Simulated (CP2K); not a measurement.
**A workflow on SiH3 (SMILES [SiH3])**

Wanted: energy and gradient (UPBE/def2-SVP), then energy and gradient (UPBE/def2-SVP), then energy and gradient (UPBE/def2-SVP) of SiH3. The setting varied is the rel cutoff. 

Program for the calculation: CP2K 2026.2.

3 further runs of the same task are left out: 3 set aside as unsound or not needed.

## Step 1: The structure to begin with

SiH3: 4 atoms, total charge 0, spin state doublet. As SMILES, `[SiH3]`. The shape is that of a PBE0-D4/def2-TZVP optimisation.

Bond lengths: Si1–H2 1.486 Å, Si1–H3 1.486 Å, Si1–H4 1.486 Å. Angles: H2–Si1–H3 111.2°, H2–Si1–H4 111.2°, H3–Si1–H4 111.2°.

## Step 2: Energy and gradient at UPBE/def2-SVP (run 4)

molecule.inp reads:

```
&global
  project molecule
  run_type ENERGY_FORCE
  print_level MEDIUM
&end global

&force_eval
  method QUICKSTEP
  &dft
    basis_set_file_name ./def2_svp.basis
    potential_file_name POTENTIAL
    charge 0
    multiplicity 2
    unrestricted_kohn_sham T
    &qs
      method GAPW
      eps_default 1.0E-10
    &end qs
    &mgrid
      cutoff 280
      rel_cutoff 40
      ngrids 4
    &end mgrid
    &poisson
      periodic NONE
      poisson_solver MULTIPOLE
    &end poisson
    &scf
      scf_guess ATOMIC
      eps_scf 1.0E-06
      max_scf 30
      &ot ON
        minimizer DIIS
        preconditioner FULL_ALL
      &end ot
      &outer_scf
        eps_scf 1.0E-06
        max_scf 5
      &end outer_scf
    &end scf
    &xc
      &xc_functional
        &gga_x_pbe
        &end gga_x_pbe
        &gga_c_pbe
        &end gga_c_pbe
      &end xc_functional
    &end xc
    &print
      &moments
        periodic F
        reference COM
        max_moment 1
      &end moments
      &mo_cubes
        nlumo 5
        nhomo -1
        write_cube F
      &end mo_cubes
      &hirshfeld OFF
      &end hirshfeld
    &end print
  &end dft
  &subsys
    &cell
      abc [angstrom] 8.2 9.2 9.1
      periodic NONE
    &end cell
    &coord
      Si     0.293780    -0.026900    -0.164030
      H      0.559150     0.665300     1.123900
      H     -0.224040    -1.401650     0.060130
      H     -0.628890     0.763250    -1.019990
    &end coord
    &topology
      &center_coordinates
      &end center_coordinates
    &end topology
    &kind Si
      basis_set def2-SVP
      potential ALL
    &end kind
    &kind H
      basis_set def2-SVP
      potential ALL
    &end kind
  &end subsys
  &print
    &forces ON
    &end forces
  &end print
&end force_eval
```

Command:

```console
$ OMP_NUM_THREADS=2 cp2k.psmp -i molecule.inp > molecule.out 2>&1
```

The log of the run (excerpt; [...] marks lines left out):

```text
CP2K| version string:                                       CP2K version 2026.2
[...]
 GLOBAL| Method name                                                        CP2K
[...]
 GLOBAL| Run type                                                   ENERGY_FORCE
[...]
 DFT| Spin unrestricted (spin-polarized) Kohn-Sham calculation               UKS
 DFT| Multiplicity                                                             2
[...]
 DFT| Charge                                                                   0
[...]
 FUNCTIONAL| GGA_X_PBE:
[...]
 FUNCTIONAL| GGA_C_PBE:
[...]
 QS| Method:                                                                GAPW
[...]
 QS| Density cutoff [a.u.]:                                                140.0
[...]
 QS| Relative density cutoff [a.u.]:                                        20.0
[...]
                             - Atoms:                                          4
[...]
                             - Spherical basis functions:                     33
[...]
 Number of electrons:                                                          9
[...]
     1 OT DIIS     0.15E+00    0.6     0.17899840      -286.9780287962 -2.87E+02
[...]
     6 OT DIIS     0.15E+00    0.6     0.00000031      -290.9728692495 -3.70E-10
  *** SCF run converged in     6 steps ***
[...]
  Overlap energy of the core charge distribution:               0.00000009330272
  Self energy of the core charge distribution:               -129.89182912133572
  Core Hamiltonian energy:                                   -160.36834030274292
  Hartree energy:                                              27.52876755483400
  Exchange-correlation energy:                                 -4.97991243242960
[...]
                     Mulliken Population Analysis
 #  Atom  Element  Kind  Atomic population (alpha,beta) Net charge  Spin moment
       1     Si       1         7.453185     6.438749     0.108066     1.014436
       2     H        2         0.515888     0.520673    -0.036562    -0.004785
       3     H        2         0.515566     0.520380    -0.035946    -0.004814
       4     H        2         0.515360     0.520198    -0.035558    -0.004837
 # Total charge and spin        9.000000     8.000000     0.000000     1.000000
[...]
  Dipole moment [Debye]
    X= -0.1371542E-01 Y=  0.1006965E-03 Z=  0.5280901E-03  Total=      0.0137260
[...]
 HOMO - LUMO gap [eV] :    5.109123
[...]
 ENERGY| Total FORCE_EVAL ( QS ) energy [hartree]           -290.972869249477753
 FORCES| Atomic forces [hartree/bohr]
 FORCES|   Atom     x               y               z               |f|
 FORCES|      1  3.95974521E-03 -3.99131948E-04 -2.32283311E-03   4.60808443E-03
 FORCES|      2  1.47839770E-03  2.97688936E-03  5.37216236E-03   6.31725086E-03
 FORCES|      3 -1.87150760E-03 -5.97248814E-03  7.99991230E-04   6.30976554E-03
 FORCES|      4 -3.58378802E-03  3.40353645E-03 -3.87421658E-03   6.27990056E-03
 FORCES| Sum    -1.71527001E-05  8.80572678E-06 -2.48961001E-05
 FORCES| Total atomic force                                       3.14892322E-05
[...]
```

It took 24 s on 2 threads of Arm Neoverse V1, shared host; peak memory 0.57 GiB.

## Step 3: Energy and gradient at UPBE/def2-SVP (run 5)

run.inp reads:

```
&FORCE_EVAL
  METHOD QS
  &DFT
    BASIS_SET_FILE_NAME ./def2_svp.basis
    POTENTIAL_FILE_NAME POTENTIAL
    MULTIPLICITY 2
    UNRESTRICTED_KOHN_SHAM T
    ! Quickstep
    &QS
      METHOD GAPW
      EPS_DEFAULT 1.0E-10
    &END QS
    ! plane-wave cutoff in Ry
    &MGRID
      CUTOFF 280
      REL_CUTOFF 60
      NGRIDS 4
    &END MGRID
    ! cluster boundary conditions
    &POISSON
      PERIODIC NONE
      POISSON_SOLVER MULTIPOLE
    &END POISSON
    &SCF
      SCF_GUESS ATOMIC
      EPS_SCF 1.0E-06
      MAX_SCF 30
      &OT
        MINIMIZER DIIS
        PRECONDITIONER FULL_ALL
      &END OT
      &OUTER_SCF
        EPS_SCF 1.0E-06
        MAX_SCF 5
      &END OUTER_SCF
    &END SCF
    ! exchange and correlation
    &XC
      &XC_FUNCTIONAL
        &GGA_X_PBE
        &END GGA_X_PBE
        &GGA_C_PBE
        &END GGA_C_PBE
      &END XC_FUNCTIONAL
    &END XC
    ! extra output
    &PRINT
      &MOMENTS
        PERIODIC F
        REFERENCE COM
        MAX_MOMENT 1
      &END MOMENTS
      &MO_CUBES
        NLUMO 5
        NHOMO -1
        WRITE_CUBE F
      &END MO_CUBES
      &HIRSHFELD OFF
      &END HIRSHFELD
    &END PRINT
  &END DFT
  ! atoms, cell and kinds
  &SUBSYS
    ! box in angstrom
    &CELL
      ABC 8.2 9.2 9.1
      PERIODIC NONE
    &END CELL
    &COORD
      Si     0.293780    -0.026900    -0.164030
      H      0.559150     0.665300     1.123900
      H     -0.224040    -1.401650     0.060130
      H     -0.628890     0.763250    -1.019990
    &END COORD
    &TOPOLOGY
      &CENTER_COORDINATES
      &END CENTER_COORDINATES
    &END TOPOLOGY
    &KIND Si
      BASIS_SET def2-SVP
      POTENTIAL ALL
    &END KIND
    &KIND H
      BASIS_SET def2-SVP
      POTENTIAL ALL
    &END KIND
  &END SUBSYS
  &PRINT
    &FORCES ON
    &END FORCES
  &END PRINT
&END FORCE_EVAL
&GLOBAL
  PROJECT run
  RUN_TYPE ENERGY_FORCE
  PRINT_LEVEL MEDIUM
&END GLOBAL
```

Command:

```console
$ OMP_NUM_THREADS=2 cp2k.psmp -i run.inp > run.out 2>&1
```

The log of the run (excerpt; [...] marks lines left out):

```text
CP2K| version string:                                       CP2K version 2026.2
[...]
 GLOBAL| Method name                                                        CP2K
[...]
 GLOBAL| Run type                                                   ENERGY_FORCE
[...]
 DFT| Spin unrestricted (spin-polarized) Kohn-Sham calculation               UKS
 DFT| Multiplicity                                                             2
[...]
 DFT| Charge                                                                   0
[...]
 FUNCTIONAL| GGA_X_PBE:
[...]
 FUNCTIONAL| GGA_C_PBE:
[...]
 QS| Method:                                                                GAPW
[...]
 QS| Density cutoff [a.u.]:                                                140.0
[...]
 QS| Relative density cutoff [a.u.]:                                        30.0
[...]
                             - Atoms:                                          4
[...]
                             - Spherical basis functions:                     33
[...]
 Number of electrons:                                                          9
[...]
     1 OT DIIS     0.15E+00    0.6     0.17899842      -286.9780239913 -2.87E+02
[...]
     6 OT DIIS     0.15E+00    0.6     0.00000031      -290.9728654210 -4.31E-10
  *** SCF run converged in     6 steps ***
[...]
  Overlap energy of the core charge distribution:               0.00000009330272
  Self energy of the core charge distribution:               -129.89182912133572
  Core Hamiltonian energy:                                   -160.36834972570281
  Hartree energy:                                              27.52877830234062
  Exchange-correlation energy:                                 -4.97990994365867
[...]
 HOMO - LUMO gap [eV] :    5.109182
[...]
 ENERGY| Total FORCE_EVAL ( QS ) energy [hartree]           -290.972865421052461
 FORCES| Atomic forces [hartree/bohr]
 FORCES|   Atom     x               y               z               |f|
 FORCES|      1  3.97259010E-03 -3.94481925E-04 -2.32867761E-03   4.62166934E-03
 FORCES|      2  1.47792139E-03  2.97711539E-03  5.37235293E-03   6.31740799E-03
 FORCES|      3 -1.87135420E-03 -5.97259667E-03  8.00084002E-04   6.30983454E-03
 FORCES|      4 -3.58395928E-03  3.40399182E-03 -3.87467818E-03   6.28052987E-03
 FORCES| Sum    -4.80200023E-06  1.40286121E-05 -3.09188640E-05
 FORCES| Total atomic force                                       3.42904843E-05
[...]
```

Wall time 25 s (2 threads of Arm Neoverse V1, shared host); peak memory 0.56 GiB.

## Step 4: Energy and forces at UPBE/def2-SVP (run 6)

mol.inp reads:

```
&GLOBAL
  PROJECT_NAME mol
  RUN_TYPE ENERGY_FORCE
  PRINT_LEVEL MEDIUM
&END GLOBAL
&FORCE_EVAL
  METHOD QUICKSTEP
  &DFT
    BASIS_SET_FILE_NAME ./def2_svp.basis
    POTENTIAL_FILE_NAME POTENTIAL
    MULTIPLICITY 2
    SPIN_POLARIZED T
    &QS
      METHOD GAPW
      EPS_DEFAULT 1.0E-10
    &END QS
    &MGRID
      CUTOFF 280
      REL_CUTOFF 80
      NGRIDS 4
    &END MGRID
    &POISSON
      PERIODIC NONE
      POISSON_SOLVER MULTIPOLE
    &END POISSON
    &SCF
      SCF_GUESS ATOMIC
      EPS_SCF 1.0E-06
      MAX_SCF 30
      &OT
        MINIMIZER DIIS
        PRECONDITIONER FULL_ALL
      &END OT
      &OUTER_SCF
        EPS_SCF 1.0E-06
        MAX_SCF 5
      &END OUTER_SCF
    &END SCF
    &XC
      &XC_FUNCTIONAL
        &GGA_X_PBE
        &END GGA_X_PBE
        &GGA_C_PBE
        &END GGA_C_PBE
      &END XC_FUNCTIONAL
    &END XC
    &PRINT
      &MOMENTS
        PERIODIC F
        REFERENCE COM
        MAX_MOMENT 1
      &END MOMENTS
      &MO_CUBES
        NLUMO 5
        NHOMO -1
        WRITE_CUBE F
      &END MO_CUBES
      &HIRSHFELD OFF
      &END HIRSHFELD
    &END PRINT
  &END DFT
  &SUBSYS
    &CELL
      ABC 8.2 9.2 9.1
      PERIODIC NONE
    &END CELL
    &COORD
      Si     0.293780    -0.026900    -0.164030
      H      0.559150     0.665300     1.123900
      H     -0.224040    -1.401650     0.060130
      H     -0.628890     0.763250    -1.019990
    &END COORD
    &TOPOLOGY
      &CENTER_COORDINATES
      &END CENTER_COORDINATES
    &END TOPOLOGY
    &KIND Si
      BASIS_SET def2-SVP
      POTENTIAL ALL
    &END KIND
    &KIND H
      BASIS_SET def2-SVP
      POTENTIAL ALL
    &END KIND
  &END SUBSYS
  &PRINT
    &FORCES ON
    &END FORCES
  &END PRINT
&END FORCE_EVAL
```

Command:

```console
$ OMP_NUM_THREADS=2 cp2k.psmp mol.inp > mol.out
```

The log of the run (excerpt; [...] marks lines left out):

```text
CP2K| version string:                                       CP2K version 2026.2
[...]
 GLOBAL| Method name                                                        CP2K
[...]
 GLOBAL| Run type                                                   ENERGY_FORCE
[...]
 DFT| Spin unrestricted (spin-polarized) Kohn-Sham calculation               UKS
 DFT| Multiplicity                                                             2
[...]
 DFT| Charge                                                                   0
[...]
 FUNCTIONAL| GGA_X_PBE:
[...]
 FUNCTIONAL| GGA_C_PBE:
[...]
 QS| Method:                                                                GAPW
[...]
 QS| Density cutoff [a.u.]:                                                140.0
[...]
 QS| Relative density cutoff [a.u.]:                                        40.0
[...]
                             - Atoms:                                          4
[...]
                             - Spherical basis functions:                     33
[...]
 Number of electrons:                                                          9
[...]
     1 OT DIIS     0.15E+00    0.6     0.17899842      -286.9780239786 -2.87E+02
[...]
     6 OT DIIS     0.15E+00    0.6     0.00000031      -290.9728654118 -4.18E-10
  *** SCF run converged in     6 steps ***
[...]
  Overlap energy of the core charge distribution:               0.00000009330272
  Self energy of the core charge distribution:               -129.89182912133572
  Core Hamiltonian energy:                                   -160.36834972692776
  Hartree energy:                                              27.52877831601816
  Exchange-correlation energy:                                 -4.97990994377216
[...]
 HOMO - LUMO gap [eV] :    5.109182
[...]
 ENERGY| Total FORCE_EVAL ( QS ) energy [hartree]           -290.972865411896635
 FORCES| Atomic forces [hartree/bohr]
 FORCES|   Atom     x               y               z               |f|
 FORCES|      1  3.97262437E-03 -3.94477904E-04 -2.32868365E-03   4.62170150E-03
 FORCES|      2  1.47792020E-03  2.97711537E-03  5.37235346E-03   6.31740815E-03
 FORCES|      3 -1.87135394E-03 -5.97259723E-03  8.00084430E-04   6.30983505E-03
 FORCES|      4 -3.58396171E-03  3.40399160E-03 -3.87467794E-03   6.28053099E-03
 FORCES| Sum    -4.77108079E-06  1.40318394E-05 -3.09236976E-05
 FORCES| Total atomic force                                       3.42918474E-05
[...]
```

Wall time 25 s (2 threads of Arm Neoverse V1, shared host); peak memory 0.55 GiB.

## Step 5: What came out

```
                                                quantity          value
                      run 4, UPBE/def2-SVP: total energy  -290.97287 Eh
                     run 4, UPBE/def2-SVP: dipole moment         0.01 D
run 4, UPBE/def2-SVP: HOMO energy (highest over α and β)       -5.24 eV
 run 4, UPBE/def2-SVP: LUMO energy (lowest over α and β)       -3.37 eV
                              run 4, UPBE/def2-SVP: ⟨S²⟩          0.752
          run 4, UPBE/def2-SVP: largest force on an atom     0.325 eV/Å
```

The largest force (run 4, UPBE/def2-SVP) is 0.32 eV/Å: the shape isn't a stationary point for this species at this level. The largest force (run 6, UPBE/def2-SVP) is 0.32 eV/Å: the shape isn't a stationary point for this species at this level. The largest force (run 5, UPBE/def2-SVP) is 0.32 eV/Å: the shape isn't a stationary point for this species at this level.
